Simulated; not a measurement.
**Nudged elastic band run: C₄H₅ClS**

Input file:

```yaml
crystal:
  periodic: [false, false, false]
  atoms:
    - { symbol: C, position_ang: [-0.192543, -1.76813, 0.635462] }
    - { symbol: C, position_ang: [0.49835, -0.665096, 0.300089] }
    - { symbol: Cl, position_ang: [2.166038, -0.797744, -0.298673] }
    - { symbol: C, position_ang: [-0.030298, 0.755582, 0.344801] }
    - { symbol: C, position_ang: [-0.215172, 1.354273, -1.037736] }
    - { symbol: S, position_ang: [-1.583788, 2.055781, -1.588512] }
    - { symbol: H, position_ang: [-1.228449, -1.673404, 0.991951] }
    - { symbol: H, position_ang: [0.249864, -2.770769, 0.569775] }
    - { symbol: H, position_ang: [-0.988925, 0.785716, 0.896245] }
    - { symbol: H, position_ang: [0.706424, 1.389129, 0.891308] }
    - { symbol: H, position_ang: [0.684, 1.277662, -1.684111] }
basis:
  gaussian: { orbitals: def2-SVP }
hamiltonian:
  xc: blyp
  dispersion: d4
neb:
  order_check: false
  images: 9
  f_tol: 0.05
  max_iterations: 38
  final_atoms:
    - { symbol: C, position_ang: [-0.11658741, -1.77747853, 0.5518837] }
    - { symbol: C, position_ang: [-0.56292688, -0.6867163, -0.09332293] }
    - { symbol: Cl, position_ang: [2.29896959, 0.87792577, -0.62031992] }
    - { symbol: C, position_ang: [-0.26963121, 0.74378934, 0.32568482] }
    - { symbol: C, position_ang: [0.60089672, 1.45136492, -0.70387026] }
    - { symbol: S, position_ang: [0.10358965, 2.54279202, -1.80242278] }
    - { symbol: H, position_ang: [0.50533711, -1.69739883, 1.45774465] }
    - { symbol: H, position_ang: [-0.35887554, -2.79122909, 0.19907636] }
    - { symbol: H, position_ang: [-1.21342343, 1.31809303, 0.40879957] }
    - { symbol: H, position_ang: [0.24703512, 0.75313892, 1.30682297] }
    - { symbol: H, position_ang: [-1.16888272, -0.79128124, -1.0094772] }
  initial_path:
    images:
      - { positions_ang: [[-0.192543, -1.76813, 0.635462], [0.49835, -0.665096, 0.300089], [2.166038, -0.797744, -0.298673], [-0.030298, 0.755582, 0.344801], [-0.215172, 1.354273, -1.037736], [-1.583788, 2.055781, -1.588512], [-1.228449, -1.673404, 0.991951], [0.249864, -2.770769, 0.569775], [-0.988925, 0.785716, 0.896245], [0.706424, 1.389129, 0.891308], [0.684, 1.277662, -1.684111]] }
      - { positions_ang: [[-0.18695447, -1.74379306, 0.59138779], [0.50556853, -0.63507911, 0.28092208], [2.16871808, -0.7767517, -0.28183698], [-0.00024706, 0.78641641, 0.34559458], [-0.20857414, 1.37770222, -1.03899727], [-1.61113411, 2.01129309, -1.59200082], [-1.23001333, -1.64279562, 0.92873495], [0.2466676, -2.73346918, 0.51496556], [-0.96483625, 0.81758691, 0.91553629], [0.72337226, 1.41455294, 0.89107219], [0.62293388, 1.06733711, -1.53477936]] }
      - { positions_ang: [[-0.18136593, -1.71945611, 0.54731359], [0.51278707, -0.60506222, 0.26175515], [2.17139816, -0.75575941, -0.26500096], [0.02980388, 0.81725083, 0.34638815], [-0.20197627, 1.40113143, -1.04025853], [-1.63848021, 1.96680518, -1.59548965], [-1.23157767, -1.61218724, 0.86551889], [0.24347121, -2.69616937, 0.46015612], [-0.9407475, 0.84945781, 0.93482758], [0.74032052, 1.43997687, 0.89083638], [0.56186775, 0.85701223, -1.38544773]] }
      - { positions_ang: [[-0.1757774, -1.69511917, 0.50323938], [0.5200056, -0.57504534, 0.24258823], [2.17407824, -0.73476711, -0.24816495], [0.05985483, 0.84808524, 0.34718173], [-0.19537841, 1.42456065, -1.0415198], [-1.66582632, 1.92231727, -1.59897847], [-1.233142, -1.58157886, 0.80230284], [0.24027481, -2.65886955, 0.40534668], [-0.91665875, 0.88132872, 0.95411887], [0.75726878, 1.46540081, 0.89060058], [0.50080163, 0.64668734, -1.23611609]] }
      - { positions_ang: [[-0.17018887, -1.67078223, 0.45916517], [0.52722413, -0.54502845, 0.22342131], [2.17675832, -0.71377482, -0.23132893], [0.08990577, 0.87891966, 0.3479753], [-0.18878055, 1.44798986, -1.04278107], [-1.69317242, 1.87782936, -1.60246729], [-1.23470634, -1.55097048, 0.73908679], [0.23707842, -2.62156974, 0.35053724], [-0.89257001, 0.91319962, 0.97341016], [0.77421704, 1.49082475, 0.89036477], [0.4397355, 0.43636246, -1.08678445]] }
      - { positions_ang: [[-0.16460033, -1.64644529, 0.41509097], [0.53444267, -0.51501156, 0.20425438], [2.1794384, -0.69278252, -0.21449291], [0.11995671, 0.90975407, 0.34876888], [-0.18218269, 1.47141908, -1.04404233], [-1.72051853, 1.83334145, -1.60595611], [-1.23627067, -1.52036209, 0.67587074], [0.23388202, -2.58426992, 0.2957278], [-0.86848126, 0.94507053, 0.99270145], [0.7911653, 1.51624868, 0.89012896], [0.37866938, 0.22603757, -0.93745282]] }
      - { positions_ang: [[-0.15499775, -1.67265194, 0.44244951], [0.31496876, -0.54935251, 0.14473892], [2.20334464, -0.37864086, -0.29565831], [0.04203913, 0.87656113, 0.34415207], [-0.02556681, 1.46740824, -0.97600792], [-1.35569689, 1.97523156, -1.64524945], [-0.88794911, -1.55576944, 0.83224552], [0.11533051, -2.62566176, 0.27639751], [-0.93746969, 1.01967503, 0.87592108], [0.68233926, 1.36362673, 0.97346776], [0.06915896, 0.02257381, -0.95185769]] }
      - { positions_ang: [[-0.14539516, -1.69885859, 0.46980806], [0.09549485, -0.58369346, 0.08522346], [2.22725087, -0.06449921, -0.37682372], [-0.03587846, 0.84336818, 0.33953526], [0.13104908, 1.46339741, -0.9079735], [-0.99087526, 2.11712168, -1.68454278], [-0.53962756, -1.59117679, 0.9886203], [-0.003221, -2.66705359, 0.25706723], [-1.00645813, 1.09427953, 0.7591407], [0.57351323, 1.21100478, 1.05680657], [-0.24035146, -0.18088995, -0.96626257]] }
      - { positions_ang: [[-0.13579258, -1.72506523, 0.49716661], [-0.12397906, -0.6180344, 0.025708], [2.25115711, 0.24964245, -0.45798912], [-0.11379604, 0.81017524, 0.33491845], [0.28766496, 1.45938658, -0.83993909], [-0.62605362, 2.25901179, -1.72383612], [-0.191306, -1.62658413, 1.14499509], [-0.12177252, -2.70844542, 0.23773694], [-1.07544656, 1.16888403, 0.64236033], [0.46468719, 1.05838282, 1.14014537], [-0.54986188, -0.38435372, -0.98066745]] }
      - { positions_ang: [[-0.12618999, -1.75127188, 0.52452515], [-0.34345297, -0.65237535, -0.03380746], [2.27506335, 0.56378411, -0.53915452], [-0.19171362, 0.77698229, 0.33030164], [0.44428084, 1.45537575, -0.77190467], [-0.26123199, 2.40090191, -1.76312945], [0.15701556, -1.66199148, 1.30136987], [-0.24032403, -2.74983726, 0.21840665], [-1.144435, 1.24348853, 0.52557995], [0.35586116, 0.90576087, 1.22348417], [-0.8593723, -0.58781748, -0.99507232]] }
      - { positions_ang: [[-0.11658741, -1.77747853, 0.5518837], [-0.56292688, -0.6867163, -0.09332293], [2.29896959, 0.87792577, -0.62031992], [-0.26963121, 0.74378934, 0.32568482], [0.60089672, 1.45136492, -0.70387026], [0.10358965, 2.54279202, -1.80242278], [0.50533711, -1.69739883, 1.45774465], [-0.35887554, -2.79122909, 0.19907636], [-1.21342343, 1.31809303, 0.40879957], [0.24703512, 0.75313892, 1.30682297], [-1.16888272, -0.79128124, -1.0094772]] }
```

Command:

```bash
$ dft run input.yaml --threads 2 --pin off --max-ram 3072MiB --backend cpu --events-out ev --progress --plain --runs-dir out
```

Output, in part (warnings, iteration lines):

```
NEB end point (image 0): max|allowed force component| = 8.272e-3 eV/Å (the criterion of neb.relax_end_points is 1.000e-2)
NEB end point (image 10): max|allowed force component| = 4.850e-3 eV/Å (the criterion of neb.relax_end_points is 1.000e-2)
NEB iter   1: max|band force component| = 6.021e1 eV/Å  barrier→ = 16.3396 eV  barrier← = 16.5542 eV  Δτ_max = 0.2000 Å  (603 SCF iters)
NEB iter   2: max|band force component| = 5.757e0 eV/Å  barrier→ = 5.8327 eV  barrier← = 6.0473 eV  Δτ_max = 0.2000 Å  (378 SCF iters)
NEB iter   3: max|band force component| = 3.972e0 eV/Å  barrier→ = 4.2671 eV  barrier← = 4.4817 eV  Δτ_max = 0.2000 Å  (352 SCF iters)
NEB iter   4: max|band force component| = 2.580e0 eV/Å  barrier→ = 3.0903 eV  barrier← = 3.3049 eV  Δτ_max = 0.2000 Å  (336 SCF iters)
NEB iter   5: max|band force component| = 1.803e0 eV/Å  barrier→ = 2.7334 eV  barrier← = 2.9479 eV  Δτ_max = 0.1988 Å  (309 SCF iters)
NEB iter   6: max|band force component| = 1.469e0 eV/Å  barrier→ = 2.5836 eV  barrier← = 2.7982 eV  Δτ_max = 0.2000 Å  (314 SCF iters)
NEB iter   7: max|band force component| = 1.179e0 eV/Å  barrier→ = 2.4933 eV  barrier← = 2.7078 eV  Δτ_max = 0.1969 Å  (317 SCF iters)
NEB iter   8: max|band force component| = 1.070e0 eV/Å  barrier→ = 2.3461 eV  barrier← = 2.5607 eV  Δτ_max = 0.1984 Å  (296 SCF iters)
NEB iter   9: max|band force component| = 7.041e-1 eV/Å  barrier→ = 2.4553 eV  barrier← = 2.6699 eV  Δτ_max = 0.1984 Å  (298 SCF iters)
NEB iter  10: max|band force component| = 5.014e-1 eV/Å  barrier→ = 2.7580 eV  barrier← = 2.9726 eV  Δτ_max = 0.1973 Å  (296 SCF iters)
NEB iter  11: max|band force component| = 5.093e-1 eV/Å  barrier→ = 3.2152 eV  barrier← = 3.4298 eV  Δτ_max = 0.0999 Å  (295 SCF iters)
NEB iter  12: max|band force component| = 5.481e-1 eV/Å  barrier→ = 3.3838 eV  barrier← = 3.5984 eV  Δτ_max = 0.0502 Å  (299 SCF iters)
NEB iter  13: max|band force component| = 1.275e0 eV/Å  barrier→ = 3.3852 eV  barrier← = 3.5998 eV  CI = image 6  Δτ_max = 0.0501 Å  (306 SCF iters)
NEB iter  14: max|band force component| = 1.059e0 eV/Å  barrier→ = 3.4572 eV  barrier← = 3.6718 eV  CI = image 6  Δτ_max = 0.0999 Å  (306 SCF iters)
NEB iter  15: max|band force component| = 5.858e-1 eV/Å  barrier→ = 3.5377 eV  barrier← = 3.7523 eV  CI = image 6  Δτ_max = 0.1469 Å  (304 SCF iters)
NEB iter  16: max|band force component| = 6.107e-1 eV/Å  barrier→ = 3.5610 eV  barrier← = 3.7756 eV  CI = image 6  Δτ_max = 0.0744 Å  (302 SCF iters)
NEB iter  17: max|band force component| = 3.183e-1 eV/Å  barrier→ = 3.5451 eV  barrier← = 3.7597 eV  CI = image 6  Δτ_max = 0.0846 Å  (300 SCF iters)
NEB iter  18: max|band force component| = 2.215e-1 eV/Å  barrier→ = 3.5431 eV  barrier← = 3.7577 eV  CI = image 6  Δτ_max = 0.0412 Å  (305 SCF iters)
NEB iter  19: max|band force component| = 1.127e-1 eV/Å  barrier→ = 3.5408 eV  barrier← = 3.7554 eV  CI = image 6  Δτ_max = 0.0210 Å  (311 SCF iters)
NEB iter  20: max|band force component| = 1.317e-1 eV/Å  barrier→ = 3.5385 eV  barrier← = 3.7530 eV  CI = image 6  Δτ_max = 0.0105 Å  (300 SCF iters)
NEB iter  21: max|band force component| = 1.356e-1 eV/Å  barrier→ = 3.5363 eV  barrier← = 3.7509 eV  CI = image 6  Δτ_max = 0.0105 Å  (305 SCF iters)
NEB iter  22: max|band force component| = 1.351e-1 eV/Å  barrier→ = 3.5333 eV  barrier← = 3.7478 eV  CI = image 6  Δτ_max = 0.0190 Å  (302 SCF iters)
NEB iter  23: max|band force component| = 1.514e-1 eV/Å  barrier→ = 3.5276 eV  barrier← = 3.7422 eV  CI = image 6  Δτ_max = 0.0210 Å  (305 SCF iters)
NEB iter  24: max|band force component| = 1.914e-1 eV/Å  barrier→ = 3.5216 eV  barrier← = 3.7362 eV  CI = image 6  Δτ_max = 0.0280 Å  (283 SCF iters)
NEB iter  25: max|band force component| = 2.491e-1 eV/Å  barrier→ = 3.5123 eV  barrier← = 3.7268 eV  CI = image 6  Δτ_max = 0.0420 Å  (301 SCF iters)
NEB iter  26: max|band force component| = 2.367e-1 eV/Å  barrier→ = 3.5013 eV  barrier← = 3.7159 eV  CI = image 6  Δτ_max = 0.0421 Å  (296 SCF iters)
NEB iter  27: max|band force component| = 2.977e-1 eV/Å  barrier→ = 3.4881 eV  barrier← = 3.7027 eV  CI = image 6  Δτ_max = 0.0419 Å  (306 SCF iters)
NEB iter  28: max|band force component| = 3.078e-1 eV/Å  barrier→ = 3.4668 eV  barrier← = 3.6814 eV  CI = image 6  Δτ_max = 0.0840 Å  (306 SCF iters)
NEB iter  29: max|band force component| = 4.989e-1 eV/Å  barrier→ = 3.4055 eV  barrier← = 3.6201 eV  CI = image 6  Δτ_max = 0.0841 Å  (304 SCF iters)
NEB iter  30: max|band force component| = 6.015e-1 eV/Å  barrier→ = 3.3271 eV  barrier← = 3.5417 eV  CI = image 6  Δτ_max = 0.1180 Å  (307 SCF iters)
NEB iter  31: max|band force component| = 5.403e-1 eV/Å  barrier→ = 3.2102 eV  barrier← = 3.4248 eV  CI = image 6  Δτ_max = 0.1336 Å  (302 SCF iters)
NEB iter  32: max|band force component| = 5.299e-1 eV/Å  barrier→ = 3.1133 eV  barrier← = 3.3279 eV  CI = image 6  Δτ_max = 0.1037 Å  (296 SCF iters)
NEB iter  33: max|band force component| = 3.871e-1 eV/Å  barrier→ = 3.0784 eV  barrier← = 3.2930 eV  CI = image 6  Δτ_max = 0.0895 Å  (304 SCF iters)
NEB iter  34: max|band force component| = 3.060e-1 eV/Å  barrier→ = 3.0806 eV  barrier← = 3.2952 eV  CI = image 6  Δτ_max = 0.0674 Å  (303 SCF iters)
NEB iter  35: max|band force component| = 2.710e-1 eV/Å  barrier→ = 3.0653 eV  barrier← = 3.2799 eV  CI = image 6  Δτ_max = 0.0772 Å  (306 SCF iters)
NEB iter  36: max|band force component| = 1.894e-1 eV/Å  barrier→ = 3.0509 eV  barrier← = 3.2655 eV  CI = image 6  Δτ_max = 0.0683 Å  (301 SCF iters)
NEB iter  37: max|band force component| = 1.615e-1 eV/Å  barrier→ = 3.0482 eV  barrier← = 3.2628 eV  CI = image 6  Δτ_max = 0.0446 Å  (303 SCF iters)
NEB iter  38: max|band force component| = 1.033e-1 eV/Å  barrier→ = 3.0472 eV  barrier← = 3.2618 eV  CI = image 6  Δτ_max = 0.0196 Å  (311 SCF iters)
Error: NEB band did not converge after 38 iterations: max|band force component| = 1.03e-1 eV/Å (threshold 5.0e-2); raise `neb.max_iterations` in a new run, which can start from the last band evaluated (`neb.initial_path`, with `crystal.atoms` and `neb.final_atoms` set to its first and last images), …
```

The run ended unconverged. The band didn't meet its force threshold, so its energies are provisional: the largest band force was still 0.10 eV/Å, and over the last iterations the top stayed at 3.05 eV. The orbitals stay closed-shell, which can raise the energy where a bond breaks towards radicals; this wasn't checked here.

Final band (atoms are numbered from 1 in the order of the input):

| image | path coordinate (Å) | energy (kcal/mol) | C2–Cl3 (Å) | C5–H11 (Å) | C2–H11 (Å) |
| --- | --- | --- | --- | --- | --- |
| 0 | 0.00 | 0.0 | 1.78 | 1.11 | 2.78 |
| 1 | 0.67 | 0.5 | 1.78 | 1.11 | 2.70 |
| 2 | 1.34 | 1.2 | 1.78 | 1.11 | 2.65 |
| 3 | 2.01 | 0.9 | 1.78 | 1.11 | 2.67 |
| 4 | 2.67 | 1.3 | 1.78 | 1.11 | 2.55 |
| 5 | 3.34 | 25.8 | 1.79 | 1.24 | 1.88 |
| 6 | 4.01 | 70.3 | 1.86 | 1.89 | 1.23 |
| 7 | 4.99 | 52.8 | 2.47 | 2.31 | 1.09 |
| 8 | 5.96 | 4.7 | 2.80 | 2.44 | 1.10 |
| 9 | 6.93 | -4.4 | 3.16 | 2.76 | 1.10 |
| 10 | 7.91 | -4.9 | 3.30 | 2.87 | 1.10 |

Run time: 23 min on 2 threads of Arm Neoverse N1, with other jobs on the host, peak memory 0.18 GiB.
